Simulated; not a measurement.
Input (HF/cc-pVTZ):

Input:
```yaml
crystal:
  periodic: [false, false, false]
  atoms:
    - {symbol: O, position_ang: [-0.04634422, -0.67304699, 0.09092762]}
    - {symbol: C, position_ang: [-0.05291725, 0.73251557, -0.05466044]}
    - {symbol: C, position_ang: [1.23300486, -1.23469327, -0.09432707]}
    - {symbol: C, position_ang: [-1.42383591, 1.25019667, 0.11613972]}
    - {symbol: H, position_ang: [0.63445594, 1.19531475, 0.67585883]}
    - {symbol: H, position_ang: [0.34897909, 1.00381637, -1.05108243]}
    - {symbol: H, position_ang: [1.13647199, -2.31162275, 0.03325639]}
    - {symbol: H, position_ang: [1.62175563, -1.02638518, -1.09994825]}
    - {symbol: H, position_ang: [1.95143697, -0.85026382, 0.64168156]}
    - {symbol: H, position_ang: [-2.26251947, 0.57073731, 0.09343214]}
    - {symbol: H, position_ang: [-1.59733654, 2.31466541, 0.17646751]}
basis:
  gaussian:
    orbitals: cc-pVTZ
hamiltonian:
  xc: hf
magnetization: {spin_polarized: true, initial_magnetization: 1}
```

Output:

```
Functional definition: HF
integrals: 0.11 GiB planned
1287 factors; their error is unknown
mean field: 0.95 GiB planned
mean field evaluation 1: about -5236.4785 eV, gradient 2.2e1 eV
mean field evaluation 2: about -5238.8924 eV, gradient 9.8e0 eV
mean field evaluation 4: about -5239.3784 eV, gradient 9.8e-1 eV
mean field evaluation 8: about -5239.3911 eV, gradient 5.4e-2 eV
mean field -5239.41994684 eV, -192.5451316399 hartree, gradient 1.2e-5 eV, S^2 0.763218; 0 other end points of the search recorded, 0 dependent functions left out
reference -5239.41994684 eV, -192.5451316399 hartree; 17, 16 occupied and 201, 202 virtual orbitals, 1287 factors
Total energy: -5239.41994684 eV, -192.5451316399 hartree
```

It need not be the lowest isomer of its formula.
